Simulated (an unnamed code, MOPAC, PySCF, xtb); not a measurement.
Dimer: C2H4 (SMILES C=C) (first 6 atoms) with C2H4 (SMILES C=C); geometry from B3LYP-D3(BJ)/def2-TZVP.
(charge 0, multiplicity 1):
```xyz
12

C      0.7226     0.1054     0.5433
C     -0.5615    -0.2180     0.4987
H      1.3121     0.2184    -0.3585
H      1.2377     0.2709     1.4817
H     -1.1537    -0.3316     1.3985
H     -1.0740    -0.3826    -0.4415
C     -0.2415     0.6980     4.2529
C      0.0812    -0.5859     4.3049
H     -0.3414     1.2242     3.3113
H     -0.4193     1.2765     5.1515
H      0.1804    -1.1095     5.2482
H      0.2595    -1.1671     3.4083
```

| level | interaction energy (kcal/mol) | minus MP2/CBS(aug-cc-pVDZ, aug-cc-pVTZ) + ΔCCSD(T)/aug-cc-pVDZ | cost |
|---|---|---|---|
| AM1 | -0.11 | 1.36 | - |
| GFN2-xTB | -1.09 | 0.37 | - |
| HF/3-21G (no counterpoise) | -0.41 | 1.05 | - |
| PBE/def2-TZVPPD | -0.36 | 1.10 | ×1 |
| PBE-D3(BJ)/def2-TZVPPD | -1.63 | -0.16 | ×1 |
| PBE-D4/def2-TZVPPD | -1.55 | -0.08 | ×1 |
| BLYP-D3(BJ)/def2-TZVPPD | -1.35 | 0.11 | ×1 |
| BLYP-D4/def2-TZVPPD | -1.18 | 0.29 | ×1 |
| B3LYP/3-21G (no counterpoise) | -0.79 | 0.68 | - |
| B3LYP/def2-TZVPPD | 0.42 | 1.88 | ×1 |
| B3LYP-D3(BJ)/def2-TZVPPD | -1.52 | -0.05 | ×1 |
| PBE0/def2-TZVPPD | -0.37 | 1.10 | ×1 |
| M06-2X/6-31G* (no counterpoise) | -2.03 | -0.57 | - |
| CAM-B3LYP-D3(BJ)/def2-TZVPPD | -1.43 | 0.03 | ×1 |
| CAM-B3LYP-D4/def2-TZVPPD | -1.42 | 0.04 | ×1 |
| MP2/6-31G* | -0.16 | 1.30 | - |
| MP2/aug-cc-pVTZ | -1.44 | 0.02 | ×2 |
| CCSD/aug-cc-pVDZ | -0.84 | 0.63 | - |
| CCSD(T)/aug-cc-pVDZ | -1.10 | 0.36 | ×10 |
| MP2/CBS(aug-cc-pVDZ, aug-cc-pVTZ) + ΔCCSD(T)/aug-cc-pVDZ | -1.46 | 0.00 | ×10 |

 The comparison column counts from a level with limits of its own.

The rows run from -2.03 (M06-2X/6-31G* (no counterpoise)) to 0.42 kcal/mol (B3LYP/def2-TZVPPD). The dispersion term adds -1.27 in PBE-D3(BJ), -1.19 in PBE-D4, -1.93 in B3LYP-D3(BJ). The 3 functionals in def2-TZVPPD without D3 or D4 span 0.78, from PBE0 to B3LYP.

Interaction energies are E(AB) − E(A) − E(B) at the monomers' geometry in the complex; basis-set methods are counterpoise corrected. Rows marked so take none.

Frozen-core correlation. CBS(a, b) extrapolates the correlation energy as X⁻³ and adds the Hartree–Fock energy of set b. Rows in 3-21G, 6-31G* carry no dispersion term and start afresh at each structure (6-31G* with six Cartesian d functions). MP2/6-31G* freezes PySCF's default core. The state that AM1 reach isn't checked.

Programs: unnamed code (Gaussian orbitals); MOPAC for AM1 (differences of heats of formation); PySCF for 3-21G rows, 6-31G* rows, the dispersion terms; xtb for the GFN methods.

Costs are rough ratios of core time to PBE/def2-TZVPPD (about 10 s over the structures, on one shared machine); a dash marks a level with no comparable run of its own.

The unnamed code is a first-principles code.
